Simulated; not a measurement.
Isomers of C₃H₆O₂, relaxed with PBE0-D4/def2-TZVP; electronic energies, one conformer each and not always the lowest. Functionals use def2-TZVPP; CBS adds triple-zeta CCSD(T) − MP2 to the MP2 limit of def2-TZVPP and def2-QZVPP.

(1) Order them by energy at frozen-core CCSD(T)/CBS, lowest first. (Estimate.)
A. `COC1CO1`
B. `OC1COC1`
C. `COC(C)=O`

(2) How do PBE-D4, B3LYP-D4, B2PLYP, MP2/CBS(def2) place them (kcal/mol, against `COC(C)=O`)? (Best estimate.)

## Answers

(1) C (0.0 kcal/mol), B (39.0 kcal/mol), A (45.3 kcal/mol).

(2) The program gave:
```csv
isomer,PBE-D4,B3LYP-D4,B2PLYP,MP2/CBS(def2)
`OC1COC1`,40.3,43.0,42.9,39.4
`COC1CO1`,44.3,47.2,47.1,45.2
```

B3LYP here is the variant with VWN-RPA as its local correlation; programs differ in this.

Wall-clock times of runs on species here: CCSD(T)/def2-TZVPP single point (3 runs), 52 s to 3.4 min each. They ran on 4 threads of various Arm Neoverse and Intel Xeon processors. Shared hosts; development build.
